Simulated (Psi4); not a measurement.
# M06-L/cc-pVTZ run of BH2Cl (SMILES [H]B([H])Cl)

Aim: the vertical ionisation energy of BH2Cl at M06-L/cc-pVTZ, from 2 runs. 

The results are computed with Psi4 1.11.

## Step 1: The structure to begin with

BH2Cl has 4 atoms, charge 0, and is taken as a singlet. As SMILES, `[H]B([H])Cl`. The shape is that of a GFN2-xTB optimisation.

Bond lengths: B1–Cl4 1.673 Å, B1–H2 1.172 Å, B1–H3 1.172 Å. Angles: H2–B1–Cl4 119.1°, H3–B1–Cl4 119.0°, H2–B1–H3 121.9°.

## Step 2: The energy at M06-L/cc-pVTZ

calc.inp reads:

```
memory 1.6 GB

molecule system {
  0 1
  B      0.13097692     0.21622246    -0.00077479
  H      2.34343047     0.13364143     0.02936634
  H     -0.96778544     2.13839519    -0.03581031
  Cl    -1.50664084    -2.48827798     0.00723765
  units au
  symmetry c1
}

set basis cc-pVTZ
set puream true
set e_convergence 1e-09
set d_convergence 1e-08
set scf_type pk
set dft_radial_points 99
set dft_spherical_points 590

e, wfn = energy('m06-l', return_wfn=True)
oeprop(wfn, 'LOWDIN_CHARGES', 'MAYER_INDICES', 'WIBERG_LOWDIN_INDICES', title='M06-L')
print_variables()
```

The run is started by

```console
$ psi4 calc.inp calc.out -n 1
```

calc.out:

```text
[...]
  Running in c1 symmetry.
[...]
  Nuclear repulsion =   38.958045599719050
[...]
  Multiplicity = 1
[...]
  Nalpha       = 12
  Nbeta        = 12
[...]
    Number of basis functions: 92
[...]
   @RKS iter   1:  -486.16561484949392   -1.85782e-01   4.84417e-03 DIIS/ADIIS
[...]
   @RKS iter  10:  -486.28688663118243   -2.02363e-11   9.64675e-09 DIIS
[...]
    Orbital Energies [Eh]
    ---------------------
    Doubly Occupied:
       1A   -101.204209     2A     -9.424645     3A     -7.129902
       4A     -7.126587     5A     -7.123019     6A     -6.691759
       7A     -0.826634     8A     -0.489171     9A     -0.380185
      10A     -0.375003    11A     -0.344189    12A     -0.273314
[...]
  @RKS Final Energy:  -486.28688663118243
   => Energetics <=
    Nuclear Repulsion Energy =             38.9580455997190498
    One-Electron Energy =                -746.7667243183112760
    Two-Electron Energy =                 254.6251031048798836
    DFT Exchange-Correlation Energy =     -33.1033110174701193
    Empirical Dispersion Energy =           0.0000000000000000
    VV10 Nonlocal Energy =                  0.0000000000000000
    Total Energy =                       -486.2868866311824263
[...]
 Multipole Moments:
 ------------------------------------------------------------------------------------
     Multipole            Electronic (a.u.)      Nuclear  (a.u.)        Total (a.u.)
 ------------------------------------------------------------------------------------
 L = 1.  Multiply by 2.5417464519 to convert [e a0] to [Debye]
 Dipole X            :         -1.3124337            1.3494151            0.0369814
 Dipole Y            :         -2.1677095            2.2287107            0.0610012
 Dipole Z            :          0.0060745           -0.0063272           -0.0002528
 Magnitude           :                                                    0.0713361
[...]
```

Run time: 30 s. Hardware: 1 thread of Intel Xeon Platinum 8259CL at 2.50GHz (Skylake/Cascade Lake), shared host; peak memory 1 GiB.

## Step 3: The doublet cation: energy and gradient at UM06-L/cc-pVTZ

bclh2.xyz reads:

```xyz
4
BClH2
B      0.069310     0.114420    -0.000410
H      1.240090     0.070720     0.015540
H     -0.512130     1.131590    -0.018950
Cl    -0.797280    -1.316740     0.003830
```

run.py reads:

```python
import psi4

psi4.set_memory(1600000000)
psi4.set_num_threads(1)
psi4.set_output_file('run.log', False)

with open('bclh2.xyz') as f:
    atoms = ''.join(f.readlines()[2:])
molecule = psi4.geometry('1 2\n' + atoms + 'symmetry c1')

psi4.set_options({
    'reference': 'uks',
    'puream': True,
    'e_convergence': 1e-09,
    'd_convergence': 1e-08,
    'scf_type': 'pk',
    'dft_radial_points': 99,
    'dft_spherical_points': 590,
    'maxiter': 200,
})

energy_value, wavefunction = psi4.gradient('m06-l/cc-pVTZ', molecule=molecule, return_wfn=True)
psi4.oeprop(wavefunction, 'QUADRUPOLE', 'MAYER_INDICES', 'DIPOLE')
print('gradient / Eh bohr^-1')
print(energy_value.np.round(6))
print(f'energy = {wavefunction.energy():.10f} Eh')
for k, v in sorted(psi4.core.scalar_variables().items()):
    print(f'{k:45s} {v:18.10f}')
```

The run is started by

```console
$ python run.py
```

run.log:

```text
[...]
  Running in c1 symmetry.
[...]
  Nuclear repulsion =   38.958045577157094
[...]
  Multiplicity = 2
[...]
  Nalpha       = 12
  Nbeta        = 11
[...]
    Number of basis functions: 92
[...]
   @UKS iter   1:  -485.71465930904156    2.65174e-01   5.21040e-03 DIIS/ADIIS
[...]
   @UKS iter  11:  -485.87741532588547   -6.06519e-11   9.07155e-09 DIIS
[...]
   @S^2 Observed:                7.548562475E-01
[...]
    Orbital Energies [Eh]
    ---------------------
    Alpha Occupied:
       1A   -101.556995     2A     -9.769549     3A     -7.479891
       4A     -7.472646     5A     -7.468250     6A     -6.998796
       7A     -1.152331     8A     -0.794897     9A     -0.698882
      10A     -0.680390    11A     -0.644324    12A     -0.597078
    Alpha Virtual:
      13A     -0.353635    14A     -0.176632    15A     -0.130531
      16A     -0.114644    17A     -0.082799    18A     -0.043280
      19A     -0.022233    20A     -0.021158    21A      0.021746
      22A      0.058259    23A      0.075571    24A      0.078100
      25A      0.084597    26A      0.161565    27A      0.175722
[...]
  @UKS Final Energy:  -485.87741532588547
   => Energetics <=
    Nuclear Repulsion Energy =             38.9580455771570939
    One-Electron Energy =                -739.0667012439491828
    Two-Electron Energy =                 246.9779668674482309
    DFT Exchange-Correlation Energy =     -32.7467265265416501
    Empirical Dispersion Energy =           0.0000000000000000
    VV10 Nonlocal Energy =                  0.0000000000000000
    Total Energy =                       -485.8774153258854653
[...]
  -Total Gradient:
     Atom            X                  Y                   Z
    ------   -----------------  -----------------  -----------------
       1        0.014973645049     0.024684624947    -0.000080483737
       2       -0.019461738054    -0.004383643346    -0.000205162331
       3        0.005123508549    -0.019249622542     0.000278560345
       4       -0.000622037558    -0.001029291926     0.000006797341
[...]
 Multipole Moments:
 ------------------------------------------------------------------------------------
     Multipole            Electronic (a.u.)      Nuclear  (a.u.)        Total (a.u.)
 ------------------------------------------------------------------------------------
 L = 1.  Multiply by 2.5417464519 to convert [e a0] to [Debye]
 Dipole X            :         -0.8378052            1.3494151            0.5116099
 Dipole Y            :         -1.3837000            2.2287107            0.8450107
 Dipole Z            :          0.0038083           -0.0063272           -0.0025189
 Magnitude           :                                                    0.9878229
 L = 2.  Multiply by 1.3450342976 to convert [e a0^2] to [Debye ang]
 Quadrupole XX       :        -31.7165268           22.0073574           -9.7091695
 Quadrupole XY       :        -22.1870645           23.9727525            1.7856880
[...]
```

On the terminal:

```text
gradient / Eh bohr^-1
[[ 1.4974e-02  2.4685e-02 -8.0000e-05]
 [-1.9462e-02 -4.3840e-03 -2.0500e-04]
 [ 5.1240e-03 -1.9250e-02  2.7900e-04]
 [-6.2200e-04 -1.0290e-03  7.0000e-06]]
energy = -485.8774153259 Eh
CURRENT ENERGY                                   -485.8774153259
CURRENT REFERENCE ENERGY                         -485.8774153259
DD SOLVATION ENERGY                                 0.0000000000
DFT FUNCTIONAL TOTAL ENERGY                      -485.8774153259
DFT TOTAL ENERGY                                 -485.8774153259
DFT VV10 ENERGY                                     0.0000000000
DFT XC ENERGY                                     -32.7467265265
GRID ELECTRONS ALPHA                               12.0000000680
GRID ELECTRONS BETA                                11.0000000596
GRID ELECTRONS TOTAL                               23.0000001276
NUCLEAR REPULSION ENERGY                           38.9580455772
ONE-ELECTRON ENERGY                              -739.0667012439
PCM POLARIZATION ENERGY                             0.0000000000
PE ENERGY                                           0.0000000000
SCF ITERATION ENERGY                             -485.8774153259
SCF ITERATIONS                                     11.0000000000
SCF TOTAL ENERGY                                 -485.8774153259
TWO-ELECTRON ENERGY                               246.9779668674
XC GRID RADIAL POINTS                              99.0000000000
XC GRID SPHERICAL POINTS                          590.0000000000
XC GRID TOTAL POINTS                           222838.0000000000
```

It took 59 s on 1 thread of Intel Xeon Platinum 8259CL at 2.50GHz (Skylake/Cascade Lake), shared host; peak memory 1 GiB.

## Step 4: Results

Level: M06-L/cc-pVTZ.

```
                                          quantity          value
                       singlet BH2Cl: total energy  -486.28689 Eh
                      singlet BH2Cl: dipole moment         0.18 D
                        singlet BH2Cl: HOMO energy       -7.44 eV
                        singlet BH2Cl: LUMO energy       -2.19 eV
                      singlet BH2Cl: HOMO–LUMO gap        5.25 eV
                      doublet cation: total energy  -485.87742 Eh
doublet cation: HOMO energy (highest over α and β)      -16.25 eV
 doublet cation: LUMO energy (lowest over α and β)      -14.80 eV
                              doublet cation: ⟨S²⟩          0.755
          doublet cation: largest force on an atom     1.485 eV/Å
vertical ionisation energy (to the doublet cation)      11.142 eV
```

In words: Removing an electron at fixed nuclei costs 11.14 eV (257 kcal/mol). The negative HOMO energy of the first species, 7.44 eV, lies 3.71 eV below that difference.
